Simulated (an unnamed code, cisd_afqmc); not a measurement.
Species: Se, charge 0, triplet.

Property: first ionisation energy (Se+ (quartet) against Se (triplet)), in eV. Open shells are spin-unrestricted; no spin-orbit coupling. Cores are frozen in correlated methods (noble-gas shells, and filled d and f shells in the p block). No relativity. AFQMC/CISD: phaseless, guided by CISD from CCSD amplitudes; bars are statistical, one sigma. Outlying blocks are dropped, and bars are widened where a walk drifts. Over all cases where full CI ran beside it in this data, AFQMC minus full CI had a median of +0.1 mEh and passed +0.4 mEh in a tenth of the cases. CBS(X,Y): correlation extrapolated as X^-3, Hartree-Fock from the larger set. A bracket is a step between two methods taken in the basis named.

Measured: 9.75 eV (NIST values in pymatgen's periodic table), between the lowest fine-structure levels.

```json
[
 {"level": "HF/aug-cc-pVDZ", "program": "unnamed code", "first ionisation energy (eV)": "8.58", "error against that value": "-1.17"},
 {"level": "r2SCAN/def2-TZVPD", "program": "unnamed code", "first ionisation energy (eV)": "9.72", "error against that value": "-0.03"},
 {"level": "wB97X-V/def2-TZVPD", "program": "unnamed code", "first ionisation energy (eV)": "9.81", "error against that value": "0.06"},
 {"level": "wB97M-V/def2-TZVPD", "program": "unnamed code", "first ionisation energy (eV)": "9.65", "error against that value": "-0.10"},
 {"level": "MP2/aug-cc-pVQZ", "program": "unnamed code", "first ionisation energy (eV)": "9.38", "error against that value": "-0.37"},
 {"level": "CCSD/aug-cc-pVTZ", "program": "unnamed code", "first ionisation energy (eV)": "9.39", "error against that value": "-0.36"},
 {"level": "CCSD/aug-cc-pVQZ", "program": "unnamed code", "first ionisation energy (eV)": "9.50", "error against that value": "-0.25"},
 {"level": "CCSDTQ/aug-cc-pVDZ", "program": "unnamed code", "first ionisation energy (eV)": "9.12", "error against that value": "-0.63"},
 {"level": "AFQMC/CISD/aug-cc-pVDZ", "program": "cisd_afqmc", "first ionisation energy (eV)": "9.12 ± 0.01", "error against that value": "-0.63"},
 {"level": "AFQMC/CISD/aug-cc-pVTZ", "program": "cisd_afqmc", "first ionisation energy (eV)": "9.43 ± 0.01", "error against that value": "-0.32"},
 {"level": "CCSD(T)/CBS(aug-cc-pVTZ,aug-cc-pVQZ) + [CCSDT(Q) - CCSD(T)]/aug-cc-pVQZ", "program": "unnamed code", "first ionisation energy (eV)": "9.62", "error against that value": "-0.13"},
 {"level": "CCSD(T)/CBS(aug-cc-pVTZ,aug-cc-pVQZ) + [CCSDT(Q) - CCSD(T)]/aug-cc-pVQZ + [CCSDTQ - CCSDT(Q)]/aug-cc-pVTZ", "program": "unnamed code", "first ionisation energy (eV)": "9.62", "error against that value": "-0.13"}
]
```

The highest level lies far from the tabulated value, which was not checked at its source: another state or conformer, missing terms or a fault of the table are possible.

The unnamed code is a first-principles code.
